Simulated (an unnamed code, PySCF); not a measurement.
Species: ethylsilane, C₂H₈Si, net charge 0, singlet state. 
Geometry from a B3LYP-D3(BJ)/def2-TZVP (unnamed code) optimisation:
SMILES: CC[SiH3]
```xyz
11

C     -1.6917     0.4200     0.0435
C     -0.5724    -0.5409    -0.3764
Si     1.1433     0.0254     0.1477
H     -2.6708     0.0585    -0.2775
H     -1.7251     0.5412     1.1284
H     -1.5481     1.4115    -0.3913
H     -0.7490    -1.5347     0.0460
H     -0.5732    -0.6705    -1.4630
H      1.4545     1.3480    -0.4505
H      1.2128     0.1596     1.6246
H      2.1783    -0.9447    -0.2874
```


Wanted: enthalpy of formation at 298 K (from the atomisation energy, B3LYP-D3(BJ)/def2-TZVP harmonic zero-point and thermal terms from PySCF, and the atoms' enthalpies of formation in the G2/97 table, which holds older values for B and Si; no spin-orbit terms, and no core term in the frozen-core levels), in kJ/mol. Valence correlation only, unless marked. Open shells are spin-unrestricted. Spin-orbit coupling is left out. Non-relativistic. The coupled-cluster limit lacks core correlation, which all-electron functionals hold. Basis-set limits of correlation are two-point, X^-3; Hartree-Fock from the larger set.

```csv
level,program,enthalpy of formation at 298 K (kJ/mol)
PBE0-D3(BJ)/def2-TZVP,unnamed code + dftd3,-28.0
wB97X/def2-TZVPD,unnamed code,-39.0
MP2/6-31G*,unnamed code,336.6
CCSD/cc-pV(D+d)Z,unnamed code,235.4
CCSD(T)/6-31G*,unnamed code,331.3
CCSD(T)/cc-pV(Q+d)Z,unnamed code,-9.6
"CCSD(T)/CBS(aug-cc-pV(T+d)Z,aug-cc-pV(Q+d)Z)",unnamed code,-39.0
```
